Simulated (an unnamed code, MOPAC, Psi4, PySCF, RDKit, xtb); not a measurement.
Complex: C2H4 (SMILES C=C) (first 6 atoms) with C2H2 (SMILES C#C); geometry from B3LYP-D3(BJ)/def2-TZVP, rigid monomers moved along the line of their centres of mass till C2···H9 is 3.87 Å.
(charge 0, multiplicity 1):
```xyz
10

C     -0.3878    -0.5642    -0.4190
C      0.3435     0.5412    -0.4330
H      0.0664    -1.5477    -0.4226
H     -1.4705    -0.5308    -0.4056
H     -0.1107     1.5247    -0.4318
H      1.4262     0.5077    -0.4487
C      0.0397     0.0198     4.4549
C      0.0551     0.0281     5.6523
H      0.0272     0.0111     3.3896
H      0.0677     0.0368     6.7147
```

| level | interaction energy (kJ/mol) | minus MP2/CBS(aug-cc-pVDZ, aug-cc-pVTZ) + ΔCCSD(T)/aug-cc-pVDZ | cost |
|---|---|---|---|
| UFF | -1.2 | 1.5 | - |
| GFN-FF | -1.3 | 1.5 | - |
| AM1 | -0.3 | 2.5 | - |
| GFN2-xTB | -2.2 | 0.6 | - |
| HF/3-21G (no counterpoise) | -3.7 | -0.9 | - |
| HF/6-31G* | -2.1 | 0.6 | - |
| HF/6-31G* (no counterpoise) | -3.6 | -0.9 | - |
| PBE-D4/def2-TZVPPD | -3.1 | -0.4 | ×1 |
| BP86/6-31G* (no counterpoise) | -2.6 | 0.2 | - |
| r2SCAN/def2-TZVPPD | -2.1 | 0.7 | ×2 |
| B3LYP/6-31G* | -1.8 | 1.0 | - |
| B3LYP/6-311+G** (no counterpoise) | -1.8 | 1.0 | - |
| B3LYP/def2-TZVPPD | -1.5 | 1.2 | ×1 |
| B3LYP-D4/def2-TZVPPD | -2.6 | 0.2 | ×1 |
| PBE0-D4/def2-TZVPPD | -3.1 | -0.4 | ×1 |
| M06-2X/6-31G* (no counterpoise) | -3.7 | -1.0 | - |
| MP2/aug-cc-pVDZ | -2.8 | -0.1 | - |
| SCS-MP2/aug-cc-pVDZ | -2.5 | 0.2 | - |
| MP2/CBS(aug-cc-pVDZ, aug-cc-pVTZ) + ΔCCSD(T)/aug-cc-pVDZ | -2.7 | 0.0 | ×10 |
| SAPT0/jun-cc-pV(D+d)Z | -3.0 | -0.2 | - |

 The comparison column counts from a level with limits of its own.

The rows run from -3.7 (M06-2X/6-31G* (no counterpoise)) to -0.3 kJ/mol (AM1). The dispersion term adds -1.1 in B3LYP-D4.

Counterpoise-corrected where a basis set is named; no monomer relaxation. Rows marked so take none. RDKit's UFF carries no charges.

Cores are frozen in the correlated methods. CBS: X⁻³ extrapolation of the correlation energy, Hartree–Fock from the larger set. Rows in 3-21G, 6-311+G**, 6-31G* carry no dispersion term and start afresh at each structure (6-31G* with six Cartesian d functions). The state that AM1 reach isn't checked.

Programs: unnamed code (Gaussian orbitals); MOPAC for AM1 (differences of heats of formation); Psi4 for SAPT; PySCF for 3-21G rows, 6-311+G** rows, 6-31G* rows, the dispersion terms; RDKit for the force fields; xtb for the GFN methods. Values without a source in brackets are computed.

Costs are rough ratios of core time to PBE/def2-TZVPPD (about 5 s over the structures, on one shared machine); a dash marks a level with no comparable run of its own.

The unnamed code is a program for electronic structure.
